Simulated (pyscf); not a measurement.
**Routes from H₃C–N(CH₃)–Zr(OH)(OH)–OH + H₂**

Candidate steps break at most two bonds and form at most two. Each was searched with GFN2-xTB (tblite) first. PySCF, gas phase, ωB97X-D3(BJ)/def2-SVP geometries. Energies: ωB97M-D3(BJ)/def2-TZVP, kJ/mol, from the separated reactants, singlet surface; ΔG‡ with ideal gas, 1 atm, RRHO with modes under 100 cm⁻¹ raised to 100, one conformer, R ln 2 for chiral ones without a mode under 150 cm⁻¹.

| products | type | ΔE‡ | ΔE | ΔG‡ 298 K | ΔG‡ 900 K | ν‡ (cm⁻¹) |
|---|---|---|---|---|---|---|
| HO–ZrH(OH)–OH + H₃C–NH–CH₃ | four-centre exchange | 99.4 | +66.1 | 135.3 | 206.6 | 1220i |
| H₃C–N(CH₃)–Zr(OH)(OH)–OH + H₂ | four-centre exchange (a methyl H swapped with one of H₂) | 376.2 | 0.0 | 400.6 | 475.4 | 1218i |

Row 1: On the product side the descent ends in an adduct with a N–Zr contact, 104.7 kJ/mol under the separated species and 117.9 kJ/mol under the saddle at ωB97X-D3(BJ)/def2-TZVP. 

Candidates for which no direct saddle was found, with how the search ended (this doesn't prove that none exists):
- H₃C–N(CH₃)–ZrH(OH)–OH + H₂O: saddle search did not converge

Plain bond fissions and candidates not yet searched are not listed, and one of them may be faster. Each barrier is that of the saddle found; lower ones may exist. Elements past Kr carry the def2 core potentials, without spin-orbit coupling.
